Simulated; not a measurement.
Input file for the program: U-PBE/cc-pV(T+d)Z on ClO, 2S+1 = 2, a point of a bond scan (R = 2.765 Å). Files ending in .json are basis or fitting sets from the Basis Set Exchange.

Input:
```yaml
crystal:
  periodic: [false, false, false]
  atoms:
    - {symbol: Cl, position_ang: [-0.00000000, -0.00000000, -0.50551674]}
    - {symbol: O, position_ang: [0.00000000, 0.00000000, 2.25902795]}
basis:
  gaussian:
    orbitals: cc-pV_T+d_Z.json
hamiltonian:
  xc: {name: PBE}
magnetization: {spin_polarized: true, initial_magnetization: 1}
```

What total energy does the run end on?

-534.9818 hartree. Its determinant has ⟨S²⟩ = 1.65, a mixture of spin states.

How many basis functions does it have, and what does it roughly cost on one machine?

69 functions; around 17 core-seconds (rough).
